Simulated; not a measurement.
We consider hcp Be, described by LDA (plane waves, PAW). Its (10-11) face has two possible terminations. The one run here, on both sides of the slab, is the more open one: the crystal is cut between two closely spaced atomic planes, which leaves the wide spacing beneath the outermost plane before relaxation.

Run with plane-wave cutoff 500 eV, 26×26×1 k mesh (along the axes of the cell as run), Fermi–Dirac smearing 0.1 eV, scalar-relativistic PAW data made under PBE.

Q: What does this level give for the surface energy of the (10-11) face and work function of the (10-11) face?

A: 
- surface energy of the (10-11) face: 3.15 J/m²
- work function of the (10-11) face: 4.44 eV

The slab of 16 atoms is relaxed and unreconstructed.

Static lattice: no zero-point or thermal effects.

It cost about 21 core-minutes (a rough figure) of CPU time.
